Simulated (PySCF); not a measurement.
# EPR parameters of C4H5O2

C₄H₅O₂ (doublet state).
Bonds: O1–C2 (double), C2–C3, C3–C4, C4–O5, O5–C6, C2–C6. Hydrogens: H7 on C3; H8, H9 on C4; H10, H11 on C6.

Identity: `C1(=O)COC[CH]1` [radical].

Level of theory: PySCF 2.14.0, UKS B3LYP, pcH-1 on C H O, non-relativistic, mean-field spin-orbit, GIAO. Geometry: GFN2-xTB; no solvent, vibrations or thermal averaging. A GFN2-xTB geometry isn't a minimum of the functional, and hyperfine couplings can be far from their values at a DFT geometry. Stability of the SCF solution: not tested.

```
g1, g2, g3                      : 2.00213, 2.00416, 2.00934
g_iso                           : 2.00521
Form of g                       : rhombic: the two nearest values differ by 28 % of g3 − g1
⟨S²⟩                            : 0.7621 (exact 0.7500)
α and β electrons               : 23, 22
HOMO–LUMO gap, α and β orbitals : 7.00, 3.25 eV
```

Isotropic coupling and dipolar principal values T1 to T3, in MHz:

```
atom  isotope  a_iso     T1     T2     T3  Mulliken spin population
  O1      17O  -19.4  -91.4   45.5   45.9                      0.30
  C2      13C  -37.9  -12.0    2.0   10.0                     -0.11
  C3      13C   61.7  -62.1  -61.3  123.4                      0.79
  C4      13C  -32.1   -2.7    0.3    2.4                     -0.07
  O5      17O    0.9   -0.6    0.1    0.5                      0.00
  C6      13C   -5.5   -0.8   -0.7    1.5                      0.00
  H7       1H  -48.9  -28.1   -2.1   30.2                     -0.03
  H8       1H  134.2   -4.7   -2.8    7.6                      0.06
  H9       1H  134.1   -4.7   -2.9    7.6                      0.05
 H10       1H   11.6   -2.2   -1.3    3.4                      0.01
 H11       1H   11.6   -2.1   -1.3    3.4                      0.01
```

Largest spin populations (Mulliken): C3 (+0.79), O1 (+0.30), C2 (-0.11) and C4 (-0.07). The angles at C3 add up to 360.0°, so it is planar; its axial dipolar tensor and the negative coupling of its proton fit spin in a p orbital normal to that plane.

Axes: g2 points within 1° of the C3–H7 bond.

Under fast tumbling the dipolar parts average out, and these isotropic splittings remain: 2 × 1H (H8/H9, I = 1/2, 3 lines) with 4.78 mT, 1 × 1H (H7, I = 1/2, 2 lines) with 1.74 mT and 2 × 1H (H10/H11, I = 1/2, 3 lines) with 0.41 mT.

Class means assume fast exchange of nuclei equivalent by connectivity; if that motion is slow, each nucleus keeps its own coupling.

The 13C coupling of C3 (61.7 MHz) shows only in satellite lines or after enrichment, since that isotope makes up about 1.07 % of natural carbon.

The 17O coupling of O1 (-19.4 MHz) shows only in satellite lines or after enrichment, since that isotope makes up about 0.038 % of natural oxygen.

β density exceeds α density at some nuclei, such as C2 (-0.0337), C4 (-0.0285) and H7 (-0.0109), spin density in bohr⁻³. In a single determinant that takes different orbitals for the two spins, that is spin polarisation.

Time and hardware: the PySCF run behind this (11 atoms in its input) took 28 s on one thread (processor not recorded).
